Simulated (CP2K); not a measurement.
# PM3 run of Si2NH7 (SMILES [SiH3]N[SiH3])

What is the vertical ionisation energy of Si2NH7 at PM3? 

Program for the calculation: CP2K 2026.2.

2 further runs of the same task are left out: 1 that didn't finish, 1 set aside as unsound or not needed.

### Step 1. The system as given

The species is Si2NH7 (10 atoms), meant as a singlet with charge 0. As SMILES, `[SiH3]N[SiH3]`. Geometry: relaxed at PBE0-D4/def2-TZVP.

Bond lengths: Si1–N2 1.726 Å, N2–Si3 1.726 Å, Si1–H4 1.484 Å, Si1–H5 1.490 Å, Si1–H6 1.488 Å, N2–H7 1.011 Å, Si3–H8 1.484 Å, Si3–H9 1.488 Å, Si3–H10 1.490 Å. Some angles: Si1–N2–Si3 128.9°, Si1–N2–H7 115.5°, Si3–N2–H7 115.5°, N2–Si1–H4 107.4°, N2–Si1–H5 112.6°, N2–Si1–H6 110.9°, N2–Si3–H8 107.4°, N2–Si3–H9 110.9°, N2–Si3–H10 112.6°, H4–Si1–H5 109.0°.

### Step 2. The energy at PM3

gas.inp reads:

```
&GLOBAL
  PROJECT_NAME gas
  RUN_TYPE ENERGY
  PRINT_LEVEL MEDIUM
&END

&FORCE_EVAL
  METHOD QS
  &DFT
    &QS
      METHOD PM3
      EPS_DEFAULT 1.0E-10
      &SE
        &COULOMB
          CUTOFF [angstrom] 50
          RC_RANGE [angstrom] 0
        &END
        &EXCHANGE
          CUTOFF [angstrom] 50
          RC_RANGE [angstrom] 0
        &END
      &END
    &END
    ! isolated system
    &POISSON
      PERIODIC NONE
      POISSON_SOLVER ANALYTIC
    &END
    ! self-consistent field
    &SCF
      SCF_GUESS ATOMIC
      EPS_SCF 1.0E-06
      MAX_SCF 150
      ADDED_MOS 8
      &DIAGONALIZATION
        ALGORITHM STANDARD
      &END
      &MIXING
        METHOD DIRECT_P_MIXING
        ALPHA 0.4
      &END
    &END
    ! extra output
    &PRINT
      &MOMENTS
        PERIODIC F
        REFERENCE COM
        MAX_MOMENT 1
      &END
      &MO ON
        ENERGIES T
        OCCUPATION_NUMBERS T
        NDIGITS 6
        &EACH
          QS_SCF 0
        &END
        ADD_LAST NUMERIC
      &END
      &HIRSHFELD OFF
      &END
    &END
  &END
  ! atoms, cell and kinds
  &SUBSYS
    ! box in angstrom
    &CELL
      ABC 20.7 19.7 20.2
      PERIODIC NONE
    &END
    &COORD
      Si    -1.042800     0.758390    -0.879990
      N      0.119990     0.500410     0.368670
      Si     0.995830    -0.935260     0.755390
      H     -1.373610    -0.567260    -1.458240
      H     -0.532280     1.645360    -1.962590
      H     -2.274280     1.393560    -0.336440
      H      0.361990     1.317290     0.912940
      H      0.403090    -2.042290    -0.034740
      H      0.897240    -1.243020     2.208320
      H      2.444830    -0.827180     0.426680
    &END
    &TOPOLOGY
      &CENTER_COORDINATES
      &END
    &END
  &END
&END
```

On the command line:

```sh
$ OMP_NUM_THREADS=1 cp2k.psmp gas.inp > gas.out
```

The log of the run:

```text
CP2K| version string:                                       CP2K version 2026.2
[...]
 GLOBAL| Method name                                                        CP2K
[...]
 GLOBAL| Run type                                                         ENERGY
[...]
                             - Atoms:                                         10
[...]
                             - Spherical basis functions:                     19
[...]
 Number of electrons:                                                         20
[...]
     1 P_Mix/Diag. 0.40E+00    0.0     0.79295810       -11.0733771655 -1.11E+01
[...]
    17 DIIS/Diag.  0.40E-06    0.0     0.00000081       -15.2635102378 -1.79E-11
  *** SCF run converged in    17 steps ***
  Core-core repulsion energy [eV]:                            843.47367024553000
  Core Hamiltonian energy [eV]:                              -596.44651023875304
  Two-electron integral energy [eV]:                        -1324.73679217171048
  Electronic energy [eV]:                                   -1258.81490632460827
  Total energy [eV]:                                         -415.34123607907833
  Atomic reference energy [eV]:                               414.81955832353992
  Heat of formation [kcal/mol]:                               -12.03017578757991
[...]
 SE_DIPOLE| Moment [Debye]         -0.07058165      -0.24621020      -0.16692282
 SE_DIPOLE| Derivative [a.u.]       0.00000000       0.00000000       0.00000000
 ENERGY| Total FORCE_EVAL ( QS ) energy [hartree]            -15.263510237793593
[...]
```

It took 0.28 s on 1 thread of Arm Neoverse V1, shared host.

### Step 3. The doublet cation at the same level

molecule.inp reads:

```
&GLOBAL
 PROJECT_NAME molecule
 RUN_TYPE ENERGY
 PRINT_LEVEL MEDIUM
&END GLOBAL
&FORCE_EVAL
 METHOD QUICKSTEP
 &DFT
  CHARGE 1
  MULTIPLICITY 2
  UKS T
  &QS
   METHOD PM3
   EPS_DEFAULT 1.0E-10
   &SE
    &COULOMB
     CUTOFF [angstrom] 50
     RC_RANGE [angstrom] 0
    &END COULOMB
    &EXCHANGE
     CUTOFF [angstrom] 50
     RC_RANGE [angstrom] 0
    &END EXCHANGE
   &END SE
  &END QS
  &POISSON
   PERIODIC NONE
   POISSON_SOLVER ANALYTIC
  &END POISSON
  &SCF
   SCF_GUESS ATOMIC
   EPS_SCF 1.0E-06
   MAX_SCF 150
   ADDED_MOS 8
   &DIAGONALIZATION
    ALGORITHM STANDARD
   &END DIAGONALIZATION
   &MIXING
    METHOD DIRECT_P_MIXING
    ALPHA 0.4
   &END MIXING
  &END SCF
  &PRINT
   &MOMENTS
    PERIODIC F
    REFERENCE COM
    MAX_MOMENT 1
   &END MOMENTS
   &MO ON
    ENERGIES T
    OCCUPATION_NUMBERS T
    NDIGITS 6
    &EACH
     QS_SCF 0
    &END EACH
    ADD_LAST NUMERIC
   &END MO
   &HIRSHFELD OFF
   &END HIRSHFELD
  &END PRINT
 &END DFT
 &SUBSYS
  &CELL
   ABC [angstrom] 20.7 19.7 20.2
   PERIODIC NONE
  &END CELL
  &COORD
   Si    -1.042800     0.758390    -0.879990
   N      0.119990     0.500410     0.368670
   Si     0.995830    -0.935260     0.755390
   H     -1.373610    -0.567260    -1.458240
   H     -0.532280     1.645360    -1.962590
   H     -2.274280     1.393560    -0.336440
   H      0.361990     1.317290     0.912940
   H      0.403090    -2.042290    -0.034740
   H      0.897240    -1.243020     2.208320
   H      2.444830    -0.827180     0.426680
  &END COORD
  &TOPOLOGY
   &CENTER_COORDINATES
   &END CENTER_COORDINATES
  &END TOPOLOGY
 &END SUBSYS
&END FORCE_EVAL
```

On the command line:

```sh
$ OMP_NUM_THREADS=1 cp2k.psmp -i molecule.inp > molecule.out 2>&1
```

The log of the run:

```text
CP2K| version string:                                       CP2K version 2026.2
[...]
 GLOBAL| Method name                                                        CP2K
[...]
 GLOBAL| Run type                                                         ENERGY
[...]
                             - Atoms:                                         10
[...]
                             - Spherical basis functions:                     19
[...]
 Number of electrons:                                                         10
[...]
     1 P_Mix/Diag. 0.40E+00    0.0     0.39596831       -10.7331392876 -1.07E+01
[...]
    19 DIIS/Diag.  0.21E-06    0.0     0.00000043       -14.9833201547 -4.19E-12
  *** SCF run converged in    19 steps ***
  Core-core repulsion energy [eV]:                            843.47367024553000
  Core Hamiltonian energy [eV]:                              -565.82733117589555
  Two-electron integral energy [eV]:                        -1370.72643048741747
  Electronic energy [eV]:                                   -1251.19054641960429
  Total energy [eV]:                                         -407.71687617407440
  Atomic reference energy [eV]:                               414.81955832353992
  Heat of formation [kcal/mol]:                               163.79175441971492
[...]
 SE_DIPOLE| Moment [Debye]         -0.62457420      -1.79744170      -1.08315121
 SE_DIPOLE| Derivative [a.u.]       0.00000000       0.00000000       0.00000000
 ENERGY| Total FORCE_EVAL ( QS ) energy [hartree]            -14.983320154657967
[...]
```

It took 0.3 s on 1 thread of Arm Neoverse V1, shared host.

### Step 4. Summary of results

Level: PM3.

```
                                          quantity           value
                      singlet Si2NH7: total energy    -15.26351 Eh
                     singlet Si2NH7: dipole moment          0.31 D
                       singlet Si2NH7: HOMO energy        -8.34 eV
                       singlet Si2NH7: LUMO energy         0.24 eV
                     singlet Si2NH7: HOMO–LUMO gap         8.59 eV
                 singlet Si2NH7: heat of formation  -12.0 kcal/mol
                      doublet cation: total energy    -14.98332 Eh
doublet cation: HOMO energy (highest over α and β)       -15.21 eV
 doublet cation: LUMO energy (lowest over α and β)        -6.92 eV
                 doublet cation: heat of formation  163.8 kcal/mol
vertical ionisation energy (to the doublet cation)        7.624 eV
```

**Reading.** The vertical ionisation energy comes to 7.62 eV (736 kJ/mol).
